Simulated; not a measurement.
Consider the substitution at a C–C bond: `OCC(O)(F)F` + CH₃NH₂ → `CNC(O)(F)F` + CH₃OH.

Calculated with an electronic-structure code (gas phase, PBE0-D4/def2-TZVP geometries, no zero-point term in ΔE). CCSD(T)/CBS adds triple-zeta CCSD(T) − MP2 to the extrapolated MP2 energy (def2 sets, frozen cores). This one scheme is used for every species. DFT in def2-TZVPP. One conformer a species, not always the lowest.

Task: Is it downhill or uphill in electronic energy at CCSD(T)/CBS, and by how much? (An estimate is asked.)

Result: The calculation gave: Uphill: ΔE = +0.8 kcal/mol.

Task: What do these levels give: r2SCAN-D4, ωB97M-V, PBE, r2SCAN, MP2/def2-TZVPP, CCSD/def2-TZVPP? (Estimate.)

Result: The calculation gave: r2SCAN-D4 0.0, ωB97M-V 0.4, PBE 0.5, r2SCAN 0.0, MP2/def2-TZVPP 0.3, CCSD/def2-TZVPP 0.4 kcal/mol.

Largest T1 diagnostic among the species: 0.011.

Wall-clock times of runs on species here: CCSD(T)/def2-TZVPP single point (4 runs), 6.5 s to 5.2 min each. They ran on 2 to 4 threads of AMD EPYC 9R45 or Arm Neoverse V1 (where recorded). Some shared hosts; development build.
